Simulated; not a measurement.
Highest harmonic wavenumber: B3LYP/6-31G* against CCSD(T) for 8 species with Si–H bonds (cm⁻¹; each level at its own relaxed geometries; where no basis is named, def2-TZVP; correlated levels with the program's default frozen cores; DFT functionals carry a dispersion term only where D3 is named; B3LYP without a tag has the VWN-RPA local term). [H3Si2]+ is here the H3Si–Si⁺ isomer, with all three H on one Si, not a hydrogen-bridged form.

```csv
species,quantity,B3LYP/6-31G*
"SiHCl, singlet",highest mode,2030
"[H3Si]+, singlet",highest mode,2394
"[SiH2F]+, singlet",highest mode,2419
"SiH(SiH3), singlet",highest mode,2235
"[H3Si2]+, singlet",highest mode,2273
"SiH2, singlet",highest mode,2050
"SiH4, singlet",highest mode,2268
"SiHF, singlet",highest mode,1968
```

**Question.** In which direction, and by how much, should these B3LYP/6-31G* values differ from CCSD(T)?

**Answer.** Over these rows B3LYP/6-31G* lies above CCSD(T) in 2 and below it in 5; the remaining one agrees within 1 cm⁻¹. Mean signed difference -13.5 cm⁻¹ (median -6.0), mean absolute 19.3 cm⁻¹. Range: -54 (SiHF, singlet) to +12 ([SiH2F]+, singlet); nearest: [H3Si2]+, singlet.

```csv
species,quantity,B3LYP/6-31G*,CCSD(T),B3LYP/6-31G* − CCSD(T)
"SiHF, singlet",highest mode,1968,2022,-54
"SiH2, singlet",highest mode,2050,2084,-34
"SiHCl, singlet",highest mode,2030,2061,-31
"SiH(SiH3), singlet",highest mode,2235,2243,-8
"SiH4, singlet",highest mode,2268,2272,-4
"[H3Si2]+, singlet",highest mode,2273,2274,0
"[H3Si]+, singlet",highest mode,2394,2384,+11
"[SiH2F]+, singlet",highest mode,2419,2407,+12
```

Modes are matched by rank, not by symmetry. CCSD(T) is a level with limits of its own, so these are differences from it and not errors. How the rows were picked: each rests on the lowest structure that CCSD(T) found for a species, here main-group singlets alone with hydrogen on one element at most, and only if it has the bonds drawn (isomer and cluster sets apart). 8 such values of this class stand on points that pass the checks (modes over 15 cm⁻¹, clear bonding, no singlet with degenerate open orbitals and, where defined, T1 under 0.022 for singlets or 0.03 for open shells and <S²> within 0.1 of the pure value); d metals and atoms beyond krypton are not taken. For 8 of them B3LYP/6-31G* reaches like points (same bonds, angles within 12°, torsions within 30°, angle sums at three-coordinate atoms within 8°) that pass too. All of them are shown. Differences are taken before rounding.

SiHCl, singlet, SiH(SiH3), singlet, [H3Si2]+, singlet, SiH2, singlet, SiHF, singlet: The log notes that the restricted HF determinant, a minimum among restricted ones, is lowered by spin polarisation, as is common in HF with low-lying triplets, stretched bonds or diradicals.
